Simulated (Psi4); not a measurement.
**BH4N (SMILES BN), step by step**

Aim: a geometry optimisation (singlet BH4N, BLYP-D4/6-311G**), then the energy (doublet BH4N+, UBLYP-D4/6-311G**), then a structure relaxation (doublet BH4N+, UBLYP-D4/6-311G**), then a single-point energy (singlet BH4N, BLYP-D4/6-311G**) of BH4N and its partners. 

The results are computed with Psi4 1.11.

### Step 1. The system as given

BH4N has 6 atoms, charge 0, and is taken as a singlet. SMILES: `BN`. The start is not the relaxed shape. The run starts from this shape.

Bond lengths: B1–N2 1.428 Å, B1–H3 1.107 Å, B1–H4 1.214 Å, N2–H5 1.060 Å, N2–H6 0.952 Å. Angles: B1–N2–H5 119.0°, B1–N2–H6 122.6°, N2–B1–H3 121.9°, N2–B1–H4 113.3°, H5–N2–H6 118.4°, H3–B1–H4 123.3°.

### Step 2. A geometry optimisation at BLYP-D4/6-311G(d,p) (density fitting) (run 1)

Input file job.in:

```
memory 1600 mb

molecule m {
  0 1
  B
  N 1 r2
  H 1 r3 2 a3
  H 1 r4 3 a4 2 d4
  H 2 r5 1 a5 3 d5
  H 2 r6 5 a6 1 d6

  r2 = 1.427783
  r3 = 1.107456
  a3 = 121.87309
  r4 = 1.214085
  a4 = 123.31915
  d4 = -165.09531
  r5 = 1.060199
  a5 = 118.97306
  d5 = -168.76054
  r6 = 0.951892
  a6 = 118.35444
  d6 = -176.78518
  units angstrom
  symmetry c1
}

set basis 6-311G**

opt('blyp-d4')
```

Launch:

```sh
psi4 -n 1 job.in job.out
```

job.out:

```text
Psi4 1.11 release

gradient() will perform analytic gradient computation.

   => Loading Basis Set <=

    Name: 6-311G**
    Role: ORBITAL
    Keyword: BASIS

   => BLYP-D4(BJ,EEQ)ATM: Empirical Dispersion <=

        a1 =       0.444889
        a2 =       4.093301
       alp =      16.000000
        s6 =       1.000000
        s8 =       2.340767
        s9 =       1.000000
        ga =       3.000000
        gc =       2.000000
        wf =       6.000000

[... 206 lines left out ...]
    Two-Electron Energy =                  71.4434160888514356
[... 448 lines left out ...]
	                                 ==> Convergence Check <==
[... 386 lines left out ...]
   @DF-RKS iter   4:   -82.02741737225071   -2.12140e-06   3.74937e-06 DIIS
[... 283 lines left out ...]
    DFT Exchange-Correlation Energy =     -12.4408800186545268
[... 413 lines left out ...]
    Final optimized geometry and variables:
[... 12 lines left out ...]
    a3        =  118.9449996532
    a4        =  122.1254139768
    a5        =  123.3125026544
    a6        =  113.3130374028
    d4        =  179.9963792278
    d5        = -179.9930460477
    d6        =  179.9882522395
    r2        =    1.3958947074
    r3        =    1.1977327445
    r4        =    1.1976531725
    r5        =    1.0163853319
    r6        =    1.0163577508

    Psi4 run time: 0:00:19.00

[set-up sections that repeat, and orbital energies of the middle runs, are left out above]
```

Standard output:

```text
Optimizer: Optimization complete!
```

Run time: 20 s. Hardware: 1 thread of AMD EPYC 7B13 (Zen 3), shared host; peak memory 0.47 GiB.

Step by step:

| step | energy from the first frame kept (eV) | largest force (eV/Å) |
| --- | --- | --- |
| 0 | 0.0000 | 4.8162 |
| 1 | -0.3257 | 0.7427 |
| 2 | -0.3346 | 0.3553 |
| 3 | -0.3428 | 0.0549 |
| 4 | -0.3430 | 0.0153 |
| 5 | -0.3431 | 0.0040 |

After the run. Bond lengths: B1–N2 1.396 Å, B1–H3 1.198 Å, B1–H4 1.198 Å, N2–H5 1.016 Å, N2–H6 1.016 Å. Angles: B1–N2–H5 123.3°, B1–N2–H6 123.4°, N2–B1–H3 118.9°, N2–B1–H4 118.9°, H5–N2–H6 113.3°, H3–B1–H4 122.1°.

### Step 3. The doublet cation: a single-point energy at UBLYP-D4/6-311G(d,p) (density fitting) (run 2)

Input file bh4n.xyz:

```xyz
6
BH4N
B     -0.067921    -0.695086     0.006212
N      0.181525     0.677744     0.046671
H      0.152912    -1.353379     0.982145
H     -0.495837    -1.176657    -1.003417
H      0.018275     1.298221    -0.741616
H      0.544424     1.156138     0.866687
```

Input file bh4n.py:

```python
import psi4

psi4.set_memory('1600 MB')
psi4.set_num_threads(1)
psi4.core.set_output_file('bh4n.out', False)

with open('bh4n.xyz') as f:
    atoms = ''.join(f.readlines()[2:])
mol = psi4.geometry('1 2\n' + atoms + '')

psi4.set_options({
    'basis': '6-311G**',
    'reference': 'uks',
})

e_tot, wfn = psi4.energy('blyp-d4', molecule=mol, return_wfn=True)
print('E =', round(e_tot, 9))
for k, v in sorted(psi4.core.scalar_variables().items()):
    print(f'{k:45s} {v:18.10f}')
```

Launch:

```sh
python bh4n.py
```

bh4n.out:

```text
=> Loading Basis Set <=

    Name: 6-311G**
    Role: ORBITAL
    Keyword: BASIS

   => BLYP-D4(BJ,EEQ)ATM: Empirical Dispersion <=

        a1 =       0.444889
        a2 =       4.093301
       alp =      16.000000
        s6 =       1.000000
        s8 =       2.340767
        s9 =       1.000000
        ga =       3.000000
        gc =       2.000000
        wf =       6.000000

[... 155 lines left out ...]
                           Total Energy        Delta E     RMS |[F,P]|
[... 16 lines left out ...]
   @DF-UKS iter  15:   -81.52476531089876    7.90939e-03   6.02903e-03 ADIIS/DIIS
[... 15 lines left out ...]
   @DF-UKS iter  31:   -81.49558603272573    2.42558e-03   7.04791e-03 ADIIS/DIIS
[... 15 lines left out ...]
   @DF-UKS iter  47:   -81.62003333395958   -2.27611e-06   3.04991e-07 DIIS
[... 65 lines left out ...]
    Total Energy =                        -81.6200333341071342
[... 18 lines left out ...]
 ------------------------------------------------------------------------------------
     Multipole            Electronic (a.u.)      Nuclear  (a.u.)        Total (a.u.)
 ------------------------------------------------------------------------------------

 L = 1.  Multiply by 2.5417464519 to convert [e a0] to [Debye]
 Dipole X            :         -0.0005934            0.0764204            0.0758270
 Dipole Y            :         -0.0034832            0.4205139            0.4170307
 Dipole Z            :          0.0003297            0.0117552            0.0120849
 Magnitude           :                                                    0.4240405

 ------------------------------------------------------------------------------------

	total time  =         20 seconds =       0.33 minutes
```

Standard output:

```text
E = -81.620033334
BLYP-D4(BJ,EEQ)ATM DISPERSION CORRECTION ENERGY      -0.0028431500
CURRENT ENERGY                                    -81.6200333341
CURRENT REFERENCE ENERGY                          -81.6200333341
DD SOLVATION ENERGY                                 0.0000000000
DFT FUNCTIONAL TOTAL ENERGY                       -81.6171901841
DFT TOTAL ENERGY                                  -81.6200333341
DFT VV10 ENERGY                                     0.0000000000
DFT XC ENERGY                                     -12.1334187303
DISPERSION CORRECTION ENERGY                       -0.0028431500
GRID ELECTRONS ALPHA                                8.0000025342
GRID ELECTRONS BETA                                 7.0000026000
GRID ELECTRONS TOTAL                               15.0000051343
NUCLEAR REPULSION ENERGY                           32.0866653469
ONE-ELECTRON ENERGY                              -167.9637721774
PCM POLARIZATION ENERGY                             0.0000000000
PE ENERGY                                           0.0000000000
SCF ITERATION ENERGY                              -81.6200333341
SCF ITERATIONS                                     48.0000000000
SCF TOTAL ENERGY                                  -81.6200333341
TWO-ELECTRON ENERGY                                66.3933353768
XC GRID RADIAL POINTS                              75.0000000000
XC GRID SPHERICAL POINTS                          302.0000000000
XC GRID TOTAL POINTS                           130616.0000000000
```

It took 21 s on 1 thread of AMD EPYC 7B13 (Zen 3), shared host; peak memory 0.43 GiB.

### Step 4. The doublet cation: a structure relaxation at UBLYP-D4/6-311G(d,p) (density fitting) (run 3)

Input file job.py:

```python
import psi4

psi4.set_memory('1600 MB')
psi4.set_num_threads(1)
psi4.set_output_file('run.log', False)

molecule = psi4.geometry("""
1 2
B
N 1 1.395895
H 1 1.197732 2 118.94501
H 1 1.197653 3 122.12543 2 179.99642
H 2 1.016385 1 123.3125 4 0.01038
H 2 1.016358 5 113.31304 1 179.98817
symmetry c1
""")

options = {'reference': 'uks'}
psi4.set_options(options)

e_tot, wfn = psi4.optimize("blyp-d4/6-311G**", return_wfn=True)
print('E =', round(e_tot, 9))
print(molecule.to_string(dtype='xyz', units='Angstrom'))
for k, v in sorted(psi4.core.scalar_variables().items()):
    print(f'{k:45s} {v:18.10f}')
```

Launch:

```sh
python job.py
```

run.log:

```text
-----------------------------------------

    			 OPTKING 3.0: for geometry optimizations

    			        with contributions from

    			-----------------------------------------

[... 722 lines left out ...]
WARNING  [psi4.optking.history:302] 	Change in internal coordinate of 7.39e-01 exceeds limit of 5.00e-01.
[... 1 line left out ...]
WARNING  [psi4.optking.history:302] 	Change in internal coordinate of 9.80e-01 exceeds limit of 5.00e-01.
[... 139 lines left out ...]
	Measures of convergence in internal coordinates in au.
[... 1038 lines left out ...]
   @S   Expected:                5.000000000E-01
[... 485 lines left out ...]
	   Step    Total Energy     Delta E     Max Force     RMS Force      Max Disp      RMS Disp
[... 382 lines left out ...]
   @S   Expected:                5.000000000E-01
[... 444 lines left out ...]
	  Convergence Criteria     1.00e-06 *    3.00e-04 *             o    1.20e-03 *             o
[... 14 lines left out ...]
    Final optimized geometry and variables:
    Molecular point group: c1
    Full point group: C1

    Geometry (in Angstrom), charge = 1, multiplicity = 2:

    B
    N             1    1.423638
    H             1    1.214911      2  121.677192
    H             1    1.214911      3  116.645586      2  179.999865
    H             2    1.032719      1  123.369643      4   63.506324
    H             2    1.032719      5  113.260232      1 -179.999781

[set-up sections that repeat, and orbital energies of the middle runs, are left out above]
```

On the terminal:

```text
Optimizer: Optimization complete!
E = -81.650349394
6
1 2 BH4N
B                    -0.000000122484    -0.000000054367    -0.780337484567
N                    -0.000000122484    -0.000000054367     0.643300805200
H                    -0.000000122484     1.033913587272    -1.418327143291
H                    -0.000002672807    -1.033913152375    -1.418327550312
H                     0.771890456021    -0.384746515286     1.211335915974
H                    -0.771884620903     0.384747429688     1.211343020399

BLYP-D4(BJ,EEQ)ATM DISPERSION CORRECTION ENERGY      -0.0028241455
CURRENT ENERGY                                    -81.6503493937
CURRENT REFERENCE ENERGY                          -81.6503493937
DD SOLVATION ENERGY                                 0.0000000000
DFT FUNCTIONAL TOTAL ENERGY                       -81.6475252481
DFT TOTAL ENERGY                                  -81.6503493937
DFT VV10 ENERGY                                     0.0000000000
DFT XC ENERGY                                     -12.1043943482
DISPERSION CORRECTION ENERGY                       -0.0028241455
GRID ELECTRONS ALPHA                                8.0000007123
GRID ELECTRONS BETA                                 7.0000005391
GRID ELECTRONS TOTAL                               15.0000012515
NUCLEAR REPULSION ENERGY                           31.4709965800
ONE-ELECTRON ENERGY                              -166.9116603853
OPTIMIZATION ITERATIONS                            11.0000000000
PCM POLARIZATION ENERGY                             0.0000000000
PE ENERGY                                           0.0000000000
SCF ITERATION ENERGY                              -81.6503493937
SCF ITERATIONS                                      7.0000000000
SCF TOTAL ENERGY                                  -81.6503493937
TWO-ELECTRON ENERGY                                65.8975329054
XC GRID RADIAL POINTS                              75.0000000000
XC GRID SPHERICAL POINTS                          302.0000000000
XC GRID TOTAL POINTS                           130791.0000000000
```

Run time: 69 s. Hardware: 1 thread of AMD EPYC 7B13 (Zen 3), shared host; peak memory 0.46 GiB.

The path in brief:

| step | energy from the first frame kept (eV) | largest force (eV/Å) |
| --- | --- | --- |
| 0 | 0.0000 | 1.3078 |
| 1 | -0.4073 | 0.6344 |
| 2 | -0.6733 | 0.6355 |
| 3 | -0.7978 | 0.1351 |
| 4 | -0.8190 | 0.2366 |
| 5 | -0.8223 | 0.2091 |
| 6 | -0.8239 | 0.0949 |
| 7 | -0.8247 | 0.0331 |
| 8 | -0.8249 | 0.0124 |
| 9 | -0.8249 | 0.0041 |
| 10 | -0.8249 | 0.0011 |

After the run. Bond lengths: B1–N2 1.424 Å, B1–H3 1.215 Å, B1–H4 1.215 Å, N2–H5 1.033 Å, N2–H6 1.033 Å. Angles: B1–N2–H5 123.4°, B1–N2–H6 123.4°, N2–B1–H3 121.7°, N2–B1–H4 121.7°, H5–N2–H6 113.3°, H3–B1–H4 116.6°.

### Step 5. The energy at BLYP-D4/6-311G(d,p) (density fitting) (run 4)

Input file bh4n.py:

```python
import psi4

psi4.set_memory(1600000000)
psi4.set_num_threads(1)
psi4.core.set_output_file('psi4.out', False)

mol = psi4.geometry("""
0 1
B     -0.13236776    -1.33562630     0.01103789
N      0.34838613     1.31020759     0.08901366
H      0.25694417    -2.68575436     1.82666785
H     -0.95256370    -2.35690800    -1.87448170
H     -1.04715205     2.66089123    -0.10255166
H      2.12756139     2.07092818     0.34280955
units bohr
""")

psi4.set_options(dict(basis='6-311G**'))

energy_value, wavefunction = psi4.energy("blyp-d4", molecule=mol, return_wfn=True)
print('E =', round(energy_value, 9))
```

Launch:

```sh
python bh4n.py
```

psi4.out:

```text
=> Loading Basis Set <=

    Name: 6-311G**
    Role: ORBITAL
    Keyword: BASIS

   => BLYP-D4(BJ,EEQ)ATM: Empirical Dispersion <=

        a1 =       0.444889
        a2 =       4.093301
       alp =      16.000000
        s6 =       1.000000
        s8 =       2.340767
        s9 =       1.000000
        ga =       3.000000
        gc =       2.000000
        wf =       6.000000

[... 155 lines left out ...]
                           Total Energy        Delta E     RMS |[F,P]|
[... 5 lines left out ...]
   @DF-RKS iter   4:   -81.97118091375258   -3.12730e-02   2.24484e-03 ADIIS/DIIS
[... 4 lines left out ...]
   @DF-RKS iter   9:   -81.98266491567193   -2.83323e-09   1.94025e-07 DIIS
[... 36 lines left out ...]
    One-Electron Energy =                -171.9111083332384737
[... 4 lines left out ...]
    Total Energy =                        -81.9826649156719327
[... 9 lines left out ...]
 ------------------------------------------------------------------------------------
     Multipole            Electronic (a.u.)      Nuclear  (a.u.)        Total (a.u.)
 ------------------------------------------------------------------------------------

 L = 1.  Multiply by 2.5417464519 to convert [e a0] to [Debye]
 Dipole X            :          0.0763676            0.0632969            0.1396646
 Dipole Y            :          0.4202983            0.3483635            0.7686618
 Dipole Z            :          0.0123866            0.0102683            0.0226549
 Magnitude           :                                                    0.7815756

 ------------------------------------------------------------------------------------

	total time  =          4 seconds =       0.07 minutes
```

The script printed:

```text
E = -81.982664916
```

It took 6 s on 1 thread of AMD EPYC 7B13 (Zen 3), shared host; peak memory 0.42 GiB.

### Step 6. Outcome

```
                                                               quantity          value
                       run 1, BLYP-D4/6-311G**: total energy at the end   -82.02743 Eh
                                 run 1, BLYP-D4/6-311G**: dipole moment         2.18 D
                                   run 1, BLYP-D4/6-311G**: HOMO energy       -7.01 eV
                                   run 1, BLYP-D4/6-311G**: LUMO energy       -0.45 eV
                                 run 1, BLYP-D4/6-311G**: HOMO–LUMO gap        6.56 eV
                             run 1, BLYP-D4/6-311G**: dispersion energy  -10.43 kJ/mol
                                    doublet cation, run 2: total energy   -81.62003 Eh
              doublet cation, run 2: HOMO energy (highest over α and β)      -15.15 eV
               doublet cation, run 2: LUMO energy (lowest over α and β)      -14.99 eV
                               doublet cation, run 2: dispersion energy   -7.46 kJ/mol
                                            doublet cation, run 2: ⟨S²⟩          0.757
                         doublet cation, run 3: total energy at the end   -81.65035 Eh
              doublet cation, run 3: HOMO energy (highest over α and β)      -14.32 eV
               doublet cation, run 3: LUMO energy (lowest over α and β)      -12.87 eV
                               doublet cation, run 3: dispersion energy   -7.41 kJ/mol
                                            doublet cation, run 3: ⟨S²⟩          0.755
                                  run 4, BLYP-D4/6-311G**: total energy   -81.98266 Eh
                                 run 4, BLYP-D4/6-311G**: dipole moment         1.99 D
                                   run 4, BLYP-D4/6-311G**: HOMO energy       -5.19 eV
                                   run 4, BLYP-D4/6-311G**: LUMO energy       -1.79 eV
                                 run 4, BLYP-D4/6-311G**: HOMO–LUMO gap        3.40 eV
                             run 4, BLYP-D4/6-311G**: dispersion energy  -10.37 kJ/mol
adiabatic ionisation energy (to the doublet cation, no zero-point term)      10.261 eV
```

In words: The adiabatic ionisation energy (to the doublet cation, no zero-point term) is 10.26 eV (237 kcal/mol). The optimisation (run 1, BLYP-D4/6-311G**) took 6 steps and changed the energy by -0.343 eV. The optimisation (doublet cation, run 3) took 11 steps and changed the energy by -0.825 eV.
